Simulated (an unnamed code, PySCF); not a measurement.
Molecule: C$_{2}$H$_{9}$Si$_{2}$ (charge 0, doublet). SMILES: C[SiH](C)[SiH2]
Coordinates optimised at B3LYP-D3(BJ)/def2-TZVP (unnamed code):
```
Si
H 1 1.4872
C 1 1.8806 2 109.51
H 3 1.0910 1 111.31 2 57.48
H 3 1.0920 4 107.98 1 -121.86
H 3 1.0923 4 108.12 5 -116.52
C 1 1.8843 2 108.79 3 -120.76
H 7 1.0909 1 111.27 2 -59.13
H 7 1.0916 8 108.03 1 121.90
H 7 1.0932 8 108.13 9 116.81
Si 1 2.3389 2 106.93 7 -121.08
H 11 1.4877 1 115.21 2 58.65
H 11 1.4890 12 108.52 1 -129.61
```
Charge 0, spin multiplicity 2.

Wanted: enthalpy of formation at 298 K, in kcal/mol. Set-up: no spin-orbit coupling; frozen cores in correlated levels; non-relativistic; UHF or UKS for open shells; dispersion terms only where a functional's name holds one; six Cartesian d functions in 6-31G* and its kin unless marked 5d. CBS marks a two-point X^-3 extrapolation of the correlation energy; Hartree-Fock from the larger set. Ab initio and DFT rows: single points at B3LYP-D3(BJ) geometries (unnamed code), with unscaled harmonic terms from B3LYP/6-31G* (unnamed code) at its own minima, enthalpies of formation by atomisation with measured atoms.

```json
[
 {"species": "C[SiH](C)[SiH2]", "coefficient": "+1", "E at M06-2X/6-31G* (5d) (PySCF), Eh": "-660.43531", "E at PBE/def2-TZVPD (unnamed code), Eh": "-660.20443", "H(298 K) - E, kcal/mol": "67.58"},
 {"species": "C atom", "coefficient": "-2", "E at M06-2X/6-31G* (5d) (PySCF), Eh": "-37.82757", "E at PBE/def2-TZVPD (unnamed code), Eh": "-37.79605", "H(298 K) - E, kcal/mol": "-"},
 {"species": "H atom", "coefficient": "-9", "E at M06-2X/6-31G* (5d) (PySCF), Eh": "-0.49667", "E at PBE/def2-TZVPD (unnamed code), Eh": "-0.49962", "H(298 K) - E, kcal/mol": "-"},
 {"species": "Si atom", "coefficient": "-2", "E at M06-2X/6-31G* (5d) (PySCF), Eh": "-289.32340", "E at PBE/def2-TZVPD (unnamed code), Eh": "-289.22297", "H(298 K) - E, kcal/mol": "-"}
]
```

The atoms take no thermal term, since their enthalpies of formation at 0 K are used: the result is the sum of coefficient times E, plus the molecule's thermal term, plus number times (enthalpy of formation minus H(298) - H(0)) over the atoms. Measured values of the atoms (G2/97 table in ASE), kcal/mol:

```tsv
atom	number	enthalpy of formation of the gas at 0 K	H(298) - H(0) of the element's standard state
C	2	169.98	0.25
H	9	51.63	1.01
Si	2	106.60	0.76
```

Coupled cluster (unnamed code) is a level with limits of its own, used here on species with T1 under 0.025 (0.045 for open shells) and stable references: CCSD(T)/CBS(cc-pV(T+d)Z,cc-pV(Q+d)Z). Value to compare with, CCSD(T)/CBS(cc-pV(T+d)Z,cc-pV(Q+d)Z) (unnamed code): 23.3 kcal/mol. 1 Eh = 627.5095 kcal/mol.

Q: Work the quantity out at each level, and compare with CCSD(T)/CBS(cc-pV(T+d)Z,cc-pV(Q+d)Z) (unnamed code).

A: 
- M06-2X/6-31G* (5d): the sum of coefficient times E is -1.66334 Eh, or -1043.76 kcal/mol; the thermal terms add 67.58; the atoms' measured terms add 1006.72. Result: 30.5 kcal/mol. Its difference against CCSD(T)/CBS(cc-pV(T+d)Z,cc-pV(Q+d)Z) (unnamed code) is 7.2 kcal/mol.
- PBE/def2-TZVPD: the sum of coefficient times E is -1.66981 Eh, or -1047.82 kcal/mol; the thermal terms add 67.58; the atoms' measured terms add 1006.72. Result: 26.5 kcal/mol. Its difference against CCSD(T)/CBS(cc-pV(T+d)Z,cc-pV(Q+d)Z) (unnamed code) is 3.2 kcal/mol.
